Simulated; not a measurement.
Input file for the program: R-wB97X-V/def2-TZVPPD on CHN (SMILES C#N) with ghost functions, monomers drawn apart or pushed together. Files ending in .json are basis or fitting sets from the Basis Set Exchange.

Input:
```yaml
crystal:
  periodic: [false, false, false]
  atoms:
    - {symbol: C, position_ang: [-0.28977330, 0.08025944, 3.87140812]}
    - {symbol: N, position_ang: [-0.14962205, 0.06264003, 2.73579806]}
    - {symbol: H, position_ang: [-0.42149820, 0.09679229, 4.93027144]}
basis:
  gaussian:
    orbitals: def2-TZVPPD.json
    ghost_atoms:
      - {symbol: O, position_ang: [-0.14302315, 0.06523241, -0.65726024]}
      - {symbol: H, position_ang: [0.79134065, -0.06066031, -0.84779530]}
      - {symbol: H, position_ang: [-0.20066002, 0.07223200, 0.30790929]}
hamiltonian:
  xc: {name: wB97X-V}
scf: {lower_state_search: off}
```

Predict the final total energy.

-93.4302 hartree.
